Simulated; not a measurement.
The structure below was handed to an optimiser as a first guess. [ethane]+ (intended: bonds 1 C–C, 6 C–H), bond C1-H5 stretched by 0.5 A.

```xyz
8

C     -0.7278     0.1164    -0.0695
C      0.7776    -0.0932    -0.0427
H     -1.1950    -0.5474    -0.7936
H     -0.9679     1.1416    -0.3426
H     -1.3603    -0.1793     1.3565
H      1.0177    -1.1184     0.2304
H      1.2448     0.5706     0.6814
H      1.2109     0.1094    -1.0197
```
Charge +1, spin multiplicity 2.

Task: Where does a relaxation with PBE-D3(BJ)/def2-TZVP, unrestricted as run take it?

Result: After 29 energy evaluations the energy has fallen by 1.42 eV and the intended bonds are there. Against the start: Newly counted as bonds: C1–H5 (1.59 → 1.15 Å). The end point (C2h): minimum.

Final geometry:
```xyz
8

C     -0.7180     0.0385    -0.0420
C      0.7181    -0.0385     0.0421
H     -1.2367    -0.6236    -0.7401
H     -1.0998     1.1170    -0.1148
H     -1.2210     0.0504     0.9880
H      1.0999    -1.1170     0.1149
H      1.2365     0.6237     0.7401
H      1.2211    -0.0507    -0.9879
```

At the end point <S²> = 0.75. Bonds are judged by distance (1.2 times the sum of covalent radii, 1.32 for bridging hydrogen, 1.5 where pieces are held stiffly; atoms across a flat four-ring of two O, N, S or halogen bridges, and doubly bridged s-block atoms, are not joined).
